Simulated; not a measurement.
Born–Oppenheimer molecular dynamics of H3O + N2 (6 atoms, charge 1, multiplicity 1). It starts from a relaxed structure.

Level of theory: RKS PBE-D4/def2-SVP.

- ensemble: NVT, Nosé–Hoover chain
- time step: 2.5 fs
- steps asked: 40
- set temperature: 100 K
- thermostat: time constant 20 fs, chain length 5
- seed: 115851

First frame:

```xyz
6
Properties=species:S:1:pos:R:3
O -0.165 0.211 -1.077
H -0.038 0.090 -0.047
H -0.832 -0.408 -1.460
H 0.682 0.164 -1.580
N 0.228 -0.050 2.634
N 0.124 -0.007 1.530
```

Task: What does the run give?

Result: The run went to its last step.

```
steps done                                               : 40
time covered                                             : 100 fs
mean temperature over the second half                    : 2576 K
spread of the potential energy over the second half      : 218.5 meV per atom
mean potential energy of the second half above the start : 985.3 meV per atom
```

The conserved energy changed by up to 16000 meV per atom, so the integration failed: the time step of 2.5 fs is too long for the fastest motions that this run met, and the later frames carry no physical meaning.

Task: What happens to the structure?

Result: Parted: O1–H3 0.99 → 6.15 Å. It ends as H + H2O + N2 (total charge +1). Pairs count as bonded within 1.25 times the sum of covalent radii (0.12 Å more for H–H). The details hang on the random start.

Task: How do temperature and energy run in time?

Result: 
```tsv
time (fs)	T (K)	potential energy less start (eV)	conserved less start (meV/atom)
0.0	100	0.000	0.00
5.0	67	0.028	1.72
10.0	54	0.056	4.88
15.0	69	0.052	4.84
20.0	119	0.039	5.89
25.0	114	0.240	37.12
30.0	244	0.459	81.45
35.0	446	1.203	227.76
40.0	913	1.243	331.74
45.0	258	3.044	717.27
50.0	2943	0.339	618.63
55.0	24404	6.182	15417.44
60.0	1610	6.040	15401.92
65.0	511	6.085	15419.04
70.0	265	6.100	15430.68
75.0	343	5.953	15430.43
80.0	355	6.268	15498.66
85.0	129	6.259	15496.02
90.0	350	6.161	15513.97
95.0	205	5.911	15468.60
100.0	71	5.997	15477.55
```

Time of the run: 22 s on 1 thread of Arm Neoverse V2, with other jobs on the host, peak memory 0.09 GiB.
